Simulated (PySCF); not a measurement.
Hexane, SMILES CCCCCC (C₆H₁₄), GFN2-xTB optimised geometry.

```
20

C     -0.32     0.27     3.80
C      0.18     0.94     2.53
C     -0.25     0.18     1.28
C      0.25     0.85     0.00
C     -0.25     0.18    -1.28
C      0.31    -1.22    -1.49
H     -1.40     0.21     3.80
H      0.08    -0.74     3.88
H      0.00     0.83     4.68
H     -0.21     1.96     2.48
H      1.27     1.01     2.55
H      0.13    -0.84     1.33
H     -1.34     0.13     1.25
H      1.34     0.85     0.00
H     -0.08     1.90     0.00
H     -1.34     0.13    -1.25
H      0.03     0.81    -2.13
H      1.40    -1.19    -1.47
H     -0.01    -1.62    -2.45
H     -0.03    -1.90    -0.71
```

Density from PBE0/def2-SVP (PySCF) at that geometry.

Minimum of the electron density along straight lines between bonded atoms, close to the bond critical point (lines longer than 1.1 times the sum of covalent radii, or with two minima, are not listed):

| bond | length / Å | ρ at the minimum / e bohr⁻³ | ∇²ρ there / e bohr⁻⁵ | position (fraction from the first atom) |
|---|---|---|---|---|
| C1–C2 | 1.524 | 0.244 | -0.56 | 0.50 |
| C2–C3 | 1.527 | 0.244 | -0.56 | 0.50 |
| C3–C4 | 1.527 | 0.244 | -0.55 | 0.50 |
| C4–C5 | 1.529 | 0.243 | -0.55 | 0.50 |
| C5–C6 | 1.524 | 0.243 | -0.55 | 0.50 |
| C1–H7 | 1.088 | 0.276 | -1.00 | 0.62 |
| C1–H8 | 1.088 | 0.276 | -1.00 | 0.62 |
| C1–H9 | 1.088 | 0.276 | -1.00 | 0.62 |
| C2–H10 | 1.093 | 0.275 | -0.99 | 0.62 |
| C2–H11 | 1.093 | 0.275 | -0.99 | 0.62 |
| C3–H12 | 1.091 | 0.276 | -0.99 | 0.62 |
| C3–H13 | 1.093 | 0.275 | -0.98 | 0.62 |
| C4–H14 | 1.093 | 0.275 | -0.98 | 0.62 |
| C4–H15 | 1.093 | 0.275 | -0.99 | 0.62 |
| C5–H16 | 1.093 | 0.275 | -0.99 | 0.62 |
| C5–H17 | 1.093 | 0.275 | -0.99 | 0.62 |
| C6–H18 | 1.088 | 0.276 | -1.00 | 0.62 |
| C6–H19 | 1.088 | 0.276 | -1.00 | 0.62 |
| C6–H20 | 1.087 | 0.277 | -1.01 | 0.62 |
